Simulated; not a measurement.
Reaction: C2H7N (SMILES CNC) → C2H7N (ethanamine, SMILES CCN)
Each species at its own B3LYP-D3(BJ)/def2-TZVP minimum, one conformer.

Quantity: isomerisation energy (0 K, harmonic B3LYP-D3(BJ) zero-point energies), in kcal/mol. Radicals and triplets start from unrestricted determinants; spin-orbit coupling is neglected. CBS(X,Y): correlation extrapolated as X^-3, Hartree-Fock from the larger set. A bracket is a step between two methods taken in the basis named. Functionals run without relativity, which enters their misses. Double hybrids freeze cores in their MP2 part. '+ core + X2C': CCSD(T) terms for core correlation (cc-pwCVTZ) and scalar relativity (cc-pVTZ-DK).

CCSD(T)/CBS(cc-pVTZ,cc-pVQZ) + [CCSDT(Q) - CCSD(T)]/cc-pVDZ + core + X2C gives -8.1 kcal/mol.

### Question
What does PBE/def2-TZVPD give here, and how do the other levels compare?

### Answer
PBE gives -7.4 kcal/mol, 0.7 kcal/mol above it. Differences of the others: r2SCAN/def2-TZVPD 0.5; B3LYP/def2-TZVPD 1.1; PBE0/def2-TZVPD 0.6; B2PLYP/def2-TZVPD 0.8; CCSD(T)/CBS(cc-pVTZ,cc-pVQZ) + core + X2C 0.0 kcal/mol. Nearer than PBE: r2SCAN/def2-TZVPD, PBE0/def2-TZVPD, CCSD(T)/CBS(cc-pVTZ,cc-pVQZ) + core + X2C.
